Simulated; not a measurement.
## Energy profile

The step: CH₃NO₂ ([NH2][C]([O])[OH]) + HF → CH₃NO₂ ([NH][C]([OH])[OH]) + HF; bonds formed: H1–F7, O5–H6; bonds broken: H1–N2, H6–F7 (atoms numbered as in the saddle structure below).

| atom | x (Å) | y (Å) | z (Å) |
| --- | --- | --- | --- |
| H1 | 0.2159 | -1.1650 | 0.9488 |
| N2 | 0.3355 | -0.9277 | -0.2741 |
| C3 | -0.0235 | 0.2963 | -0.4389 |
| O4 | -0.0198 | 0.8820 | -1.6228 |
| O5 | -0.4113 | 1.0235 | 0.5615 |
| H6 | -0.3456 | 0.3967 | 1.3898 |
| F7 | -0.0541 | -0.8554 | 2.0356 |
| H8 | 0.6268 | -1.4423 | -1.0888 |
| H9 | -0.3238 | 1.7919 | -1.5113 |

Electronic energies by CCSD(T) at an estimated basis limit (MP2 extrapolated from triple and quadruple zeta, plus CCSD(T) − MP2 in triple zeta), on PBE0-D4/def2-TZVP structures; CH4FNO2, singlet; no counterpoise correction. Computed with an electronic-structure code (basis: def2-TZVPP and def2-QZVPP); correlated methods freeze the cores. Extrapolation: Hartree–Fock as exp(−7.88 √X), correlation as X^−2.97.

Problem. Give the profile in kJ/mol, counted from the separated reactants. (Judge from chemistry; the value comes from the calculation.)

Solution. By the calculation:
| point | kJ/mol |
| --- | --- |
| separated: CH3NO2 (linked as [NH2][C]([O])[OH]; H1, N2, C3, O4, O5, H8, H9; singlet) + HF (H6, F7; singlet) | 0.0 |
| start structure | -52.8 |
| saddle | 24.3 |
| end structure | 11.4 |
| separated: HF (H1, F7; singlet) + CH3NO2 (linked as [NH][C]([OH])[OH]; N2, C3, O4, O5, H6, H8, H9; singlet) | 76.1 |

The T1 diagnostic stays at or below 0.015.

For scale, one of the runs: CCSD(T)/def2-TZVPP, 211 basis functions, launched by `dft run in.yaml --threads 4 --pin off --events-out ev --progress --plain --max-ram 9574MiB`. Time: 89 s of wall clock on 4 CPU threads of an Arm Neoverse V1; the host was shared. Peak host memory: 3.4 GiB.
